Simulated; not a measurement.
Compare A (`COC1(F)C=C1`) with its isomer B (`C#COC(C)F`).

Program: an electronic-structure code. Geometries: PBE0-D4/def2-TZVP. ΔE: electronic, gas phase. CCSD(T)/CBS is the MP2 limit (def2-TZVPP, def2-QZVPP) plus CCSD(T) − MP2 in def2-TZVPP, frozen cores. DFT in def2-TZVPP. B3LYP here is the variant with VWN-RPA as its local correlation; programs differ in this. One conformer a species, not always the lowest.

Problem. Which isomer does CCSD(T)/CBS put lower? Give the gap. (Estimate.)

Solution. Computed: B, by 39.0 kJ/mol.

Problem. Give E(B) − E(A) in kJ/mol with ωB97M-V, MP2/def2-TZVPP, PBE0-D4, B3LYP, HF/def2-TZVPP, CCSD/def2-TZVPP, B3LYP-D4. (Best estimate.)

Solution. Computed: ωB97M-V -32.5, MP2/def2-TZVPP -42.3, PBE0-D4 -22.5, B3LYP -42.4, HF/def2-TZVPP -53.5, CCSD/def2-TZVPP -42.5, B3LYP-D4 -41.1. None reverses the order clearly.

Largest T1 diagnostic: 0.012.

In def2-TZVPP, CCSD(T) changes the Hartree–Fock value by +11.4 kJ/mol (the triples alone add +0.4 kJ/mol) and MP2 changes it by +11.1 kJ/mol.

Wall-clock times of runs on species here (11 atoms): PBE0-D4/def2-TZVPP single point (2 runs), 2.3 to 2.6 s each; CCSD(T)/def2-TZVPP single point (2 runs), 2.8 to 3.7 min each. They ran on 4 threads of Arm Neoverse V2. The hosts were shared with other jobs. The program was a development build.
